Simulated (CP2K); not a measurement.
# SiNH6S+ (SMILES [NH3+][SiH2]S): a chain of runs

Aim: a structure relaxation (PM6), then a short trajectory (PM6) of SiNH6S+. 

The results are computed with CP2K 2026.2.

4 further runs of the same task are left out: 2 that didn't finish, 2 set aside as unsound or not needed.

**1. The structure to begin with**

SiNH6S+: 9 atoms, total charge +1, spin state singlet. SMILES: `[NH3+][SiH2]S`. The coordinates come from a GFN2-xTB relaxation. This is one conformer, not always the lowest. The run starts from this shape.

Bond lengths: N1–Si2 1.928 Å, Si2–S3 2.117 Å, N1–H4 1.022 Å, N1–H5 1.023 Å, N1–H6 1.023 Å, Si2–H7 1.451 Å, Si2–H8 1.451 Å, S3–H9 1.323 Å. Some angles: N1–Si2–S3 96.3°, N1–Si2–H7 100.7°, N1–Si2–H8 100.7°, S3–Si2–H7 117.2°, S3–Si2–H8 117.3°, Si2–N1–H4 112.5°, Si2–N1–H5 111.2°, Si2–N1–H6 111.2°, Si2–S3–H9 98.6°, H7–Si2–H8 117.9°.

**2. A geometry optimisation at PM6 (run 1)**

File job.inp:

```
&FORCE_EVAL
  METHOD QUICKSTEP
  &DFT
    CHARGE 1
    &QS
      METHOD PM6
      EPS_DEFAULT 1.0E-10
      &SE
        &COULOMB
          CUTOFF [angstrom] 50
          RC_RANGE [angstrom] 0
        &END COULOMB
        &EXCHANGE
          CUTOFF [angstrom] 50
          RC_RANGE [angstrom] 0
        &END EXCHANGE
      &END SE
    &END QS
    &POISSON
      PERIODIC NONE
      POISSON_SOLVER ANALYTIC
    &END POISSON
    &SCF
      SCF_GUESS ATOMIC
      EPS_SCF 1.0E-07
      MAX_SCF 80
      ADDED_MOS 8
      &DIAGONALIZATION
        ALGORITHM STANDARD
      &END DIAGONALIZATION
      &MIXING
        METHOD DIRECT_P_MIXING
        ALPHA 0.4
      &END MIXING
    &END SCF
    &PRINT
      &MOMENTS
        PERIODIC F
        REFERENCE COM
        MAX_MOMENT 1
      &END MOMENTS
      &MULLIKEN OFF
      &END MULLIKEN
      &HIRSHFELD OFF
      &END HIRSHFELD
    &END PRINT
  &END DFT
  &SUBSYS
    &CELL
      ABC 12.6 13 13.9
      PERIODIC NONE
    &END CELL
    &COORD
      UNIT bohr
      N     -0.9500220     1.6722375    -1.3594879
      Si     0.1953410    -1.4821689     0.0579012
      S      1.8654242     0.0873620     3.3359902
      H     -1.8616637     1.4361919    -3.0451425
      H      0.5288399     2.8799804    -1.6607291
      H     -2.1675915     2.5761313    -0.1604944
      H      1.8859089    -2.3463973    -1.9213601
      H     -2.1911185    -2.7968136     0.3698194
      H      2.6948817    -2.0265234     4.3835032
    &END COORD
    &TOPOLOGY
      &CENTER_COORDINATES
      &END CENTER_COORDINATES
    &END TOPOLOGY
  &END SUBSYS
&END FORCE_EVAL
&MOTION
  &GEO_OPT
    OPTIMIZER BFGS
    MAX_ITER 100
    MAX_FORCE 4.5E-04
    RMS_FORCE 3.0E-04
  &END GEO_OPT
  &PRINT
    &TRAJECTORY
      &EACH
        GEO_OPT 1
      &END EACH
    &END TRAJECTORY
    &FORCES ON
      &EACH
        GEO_OPT 1
      &END EACH
    &END FORCES
    &RESTART OFF
    &END RESTART
    &RESTART_HISTORY OFF
    &END RESTART_HISTORY
  &END PRINT
&END MOTION
&GLOBAL
  PROJECT_NAME job
  RUN_TYPE GEO_OPT
  PRINT_LEVEL LOW
&END GLOBAL
```

On the command line:

```sh
OMP_NUM_THREADS=1 cp2k.psmp job.inp > job.out
```

Output:

```text
CP2K| version string:                                       CP2K version 2026.2
[...]
 GLOBAL| Method name                                                        CP2K
[...]
 GLOBAL| Run type                                                        GEO_OPT
[...]
                             - Atoms:                                          9
[...]
                             - Spherical basis functions:                     28
[...]
 Number of electrons:                                                         20
[...]
     1 P_Mix/Diag. 0.40E+00    0.0     0.75807560       -13.5880056729 -1.36E+01
[...]
  *** SCF run converged in    28 steps ***
[...]
 ENERGY| Total FORCE_EVAL ( QS ) energy [hartree]            -18.482206600453967
[...]
 OPT| Step number                                                              0
[...]
 OPT| Total energy [hartree]                                      -18.4822066005
[...]
 OPT| Step number                                                             13
[...]
 OPT| Total energy [hartree]                                      -18.4847211435
[...]
 OPT| Step number                                                             14
[...]
 OPT| Total energy [hartree]                                      -18.4847214594
[...]
 ***                    GEOMETRY OPTIMIZATION COMPLETED                      ***
[...]
    32 DIIS/Diag.  0.95E-07    0.0     0.00000009       -18.4847214594 -7.46E-14
  *** SCF run converged in    32 steps ***
  Core-core repulsion energy [eV]:                            953.53408687328431
  Core Hamiltonian energy [eV]:                              -763.05786111561940
  Two-electron integral energy [eV]:                        -1386.94215374433020
  Electronic energy [eV]:                                   -1456.52893798778450
  Total energy [eV]:                                         -502.99485111450008
  Atomic reference energy [eV]:                               508.64037235072169
  Heat of formation [kcal/mol]:                               130.18882281872609
[...]
 SE_DIPOLE| Moment [Debye]          2.77060100      -1.43052395       4.66891464
 SE_DIPOLE| Derivative [a.u.]       0.00000000       0.00000000       0.00000000
 ENERGY| Total FORCE_EVAL ( QS ) energy [hartree]            -18.484721459445687
[...]
```

Run time: 1.5 s. Hardware: 1 thread of AMD EPYC 9R45 (Zen 5), shared host; peak memory 0.19 GiB.

The path in brief:

```
step  energy from the first frame kept (eV)  largest force (eV/Å)
   1                                 0.0000                0.5455
   2                                -0.0196                0.2217
   3                                -0.0219                0.1683
   4                                -0.0235                0.0884
   5                                -0.0237                0.0303
   6                                -0.0238                0.0204
   7                                -0.0239                0.0312
   8                                -0.0240                0.0415
   9                                -0.0241                0.0314
  10                                -0.0241                0.0104
  11                                -0.0241                0.0072
  12                                -0.0241                0.0152
  13                                -0.0242                0.0149
  14                                -0.0242                0.0075
  15                                -0.0242                0.0075
```

After the run. Bond lengths: N1–Si2 1.950 Å, Si2–S3 2.104 Å, N1–H4 1.039 Å, N1–H5 1.039 Å, N1–H6 1.039 Å, Si2–H7 1.460 Å, Si2–H8 1.460 Å, S3–H9 1.368 Å. Some angles: N1–Si2–S3 98.0°, N1–Si2–H7 102.3°, N1–Si2–H8 102.3°, S3–Si2–H7 117.1°, S3–Si2–H8 117.1°, Si2–N1–H4 112.5°, Si2–N1–H5 113.5°, Si2–N1–H6 113.4°, Si2–S3–H9 102.1°, H7–Si2–H8 115.4°.

**3. A short trajectory at PM6 (NVE dynamics) (run 2)**

File molecule.xyz:

```xyz
9

N      5.655953     7.387079     5.866805
Si     6.273006     5.703428     6.634018
S      7.162618     6.483594     8.373423
H      5.165340     7.254473     4.960255
H      6.424253     8.059607     5.673383
H      4.986082     7.897876     6.475352
H      7.169183     5.198902     5.597623
H      5.026024     4.962314     6.800083
H      7.637932     5.354683     8.982023
```

File cp2k_ase.py:

```python
import numpy as np
from ase.io import read
from ase.calculators.cp2k import CP2K
from ase import units
from ase.md.verlet import VelocityVerlet
from ase.md.velocitydistribution import MaxwellBoltzmannDistribution, Stationary, ZeroRotation

atoms = read("molecule.xyz")
atoms.set_cell([12.7, 13.1, 14.0])
atoms.center()
template = """
&FORCE_EVAL
   METHOD QUICKSTEP
   &DFT
      CHARGE 1
      # Quickstep
      &QS
         METHOD PM6
         EPS_DEFAULT 1.0E-10
         &SE
            &COULOMB
               CUTOFF [angstrom] 50
               RC_RANGE [angstrom] 0
            &END COULOMB
            &EXCHANGE
               CUTOFF [angstrom] 50
               RC_RANGE [angstrom] 0
            &END EXCHANGE
         &END SE
      &END QS
      # isolated system
      &POISSON
         PERIODIC NONE
         POISSON_SOLVER ANALYTIC
      &END POISSON
      # self-consistent field
      &SCF
         SCF_GUESS ATOMIC
         EPS_SCF 1.0E-07
         MAX_SCF 80
         ADDED_MOS 8
         &DIAGONALIZATION
            ALGORITHM STANDARD
         &END DIAGONALIZATION
         &MIXING
            METHOD DIRECT_P_MIXING
            ALPHA 0.4
         &END MIXING
      &END SCF
      # extra output
      &PRINT
         &MOMENTS
            PERIODIC F
            REFERENCE COM
            MAX_MOMENT 1
         &END MOMENTS
         &MULLIKEN OFF
         &END MULLIKEN
         &HIRSHFELD OFF
         &END HIRSHFELD
      &END PRINT
   &END DFT
   # structure
   &SUBSYS
   &END SUBSYS
&END FORCE_EVAL
"""
cp2k = CP2K(command="cp2k.psmp -s", label="qs", inp=template, basis_set=None, basis_set_file=None, potential_file=None, pseudo_potential=None, xc=None, cutoff=None, max_scf=None, charge=None, uks=False,
            force_eval_method=None, print_level="LOW", poisson_solver=None, stress_tensor=False)
atoms.calc = cp2k
MaxwellBoltzmannDistribution(atoms, temperature_K=500, rng=np.random.default_rng(3537))
Stationary(atoms)
ZeroRotation(atoms)
dyn = VelocityVerlet(atoms, timestep=0.25 * units.fs, trajectory="md.traj")
def report():
    print(f"{dyn.nsteps:4d} {atoms.get_potential_energy():16.6f} {atoms.get_kinetic_energy():10.6f} {atoms.get_temperature():8.1f}")
dyn.attach(report)
print("step   Epot/eV   Ekin/eV   T/K")
dyn.run(50)
```

On the command line:

```sh
OMP_NUM_THREADS=1 python cp2k_ase.py
```

Output, shortened:

```text
cp2k_ase.py:71: DeprecationWarning: Use thermalize_momenta
  MaxwellBoltzmannDistribution(atoms, temperature_K=500, rng=np.random.default_rng(3537))
step   Epot/eV   Ekin/eV   T/K
   0      -502.994851   0.572100    491.8
   1      -502.993075   0.570332    490.3
   2      -502.987801   0.565075    485.7
   3      -502.979287   0.556586    478.4
   4      -502.967926   0.545258    468.7
   5      -502.954221   0.531590    457.0
   6      -502.938754   0.516163    443.7
   7      -502.922158   0.499608    429.5
   8      -502.905083   0.482574    414.8
   9      -502.888163   0.465690    400.3
  10      -502.871982   0.449542    386.4
  11      -502.857051   0.434637    373.6
  12      -502.843781   0.421385    362.2
  13      -502.832465   0.410079    352.5
  14      -502.823267   0.400883    344.6
  15      -502.816218   0.393828    338.5
  16      -502.811215   0.388810    334.2
  17      -502.808031   0.385604    331.5
  18      -502.806328   0.383874    330.0
  19      -502.805677   0.383192    329.4
  20      -502.805586   0.383068    329.3
  21      -502.805523   0.382969    329.2
  22      -502.804947   0.382361    328.7
  23      -502.803344   0.380728    327.3
  24      -502.800252   0.377612    324.6
  25      -502.795292   0.372635    320.3
  26      -502.788192   0.365525    314.2
[... 11 lines of this table left out ...]
  38      -502.601321   0.178941    153.8
  39      -502.590550   0.168177    144.6
  40      -502.582187   0.159813    137.4
  41      -502.576211   0.153827    132.2
  42      -502.572477   0.150078    129.0
  43      -502.570738   0.148318    127.5
  44      -502.570663   0.148220    127.4
  45      -502.571875   0.149406    128.4
  46      -502.573971   0.151478    130.2
  47      -502.576557   0.154042    132.4
  48      -502.579272   0.156737    134.7
  49      -502.581806   0.159256    136.9
  50      -502.583918   0.161359    138.7
```

qs.out, shortened:

```text
CP2K| version string:                                       CP2K version 2026.2
[...]
 GLOBAL| Method name                                                        CP2K
[...]
 GLOBAL| Run type                                                   ENERGY_FORCE
[...]
 *** WARNING in qs_kind_types.F:2264 :: Information provided in the input ***
[... 98 lines left out ...]
  Total energy [eV]:                                         -502.99485111460962
[...]
  *** SCF run converged in    27 steps ***
[...]
 SE_DIPOLE| Moment [Debye]          2.73029967      -1.34831199       4.67898465
[... 55 lines left out ...]
  Heat of formation [kcal/mol]:                               130.54773930723601
[...]
     1 P_Mix/Diag. 0.40E+00    0.0     0.00287272       -18.4826304416 -1.85E+01
[...]
    21 DIIS/Diag.  0.16E-06    0.0     0.00000015       -18.4826599180 -1.39E-13
```

It took 3.3 s on 1 thread of AMD EPYC 9R45 (Zen 5), shared host; peak memory 0.19 GiB.

Steps, from the record of the run:

```
step  potential energy change (eV)  largest force (eV/Å)  temperature (K)
   0                        0.0000                0.0075              492
   3                        0.0156                0.5815              478
   6                        0.0561                1.0788              444
   9                        0.1067                1.4345              400
  12                        0.1511                1.6151              362
  15                        0.1786                1.6109              339
  18                        0.1885                1.5580              330
  21                        0.1893                1.5151              329
  24                        0.1946                1.5063              325
  27                        0.2160                1.6042              306
  30                        0.2574                1.8241              271
  33                        0.3118                2.1217              224
  36                        0.3653                2.4360              178
  39                        0.4043                2.7175              145
  42                        0.4224                2.9323              129
  45                        0.4230                3.0596              128
  48                        0.4156                3.0896              135
  50                        0.4109                3.0550              139
```

**4. Outcome**

| quantity | value |
| --- | --- |
| run 1, PM6: total energy at the end | -18.48472 Eh |
| run 1, PM6: heat of formation | 130.2 kcal/mol |
| run 2, PM6: potential energy of the last frame | -18.46962 Eh |

In words: The optimisation (run 1, PM6) took 14 steps. The run spans only 12 fs, so it is not equilibrated: the temperature averages 193 K over its second half, against 492 K at the start, as kinetic energy flows into the vibrations of a start near a minimum.
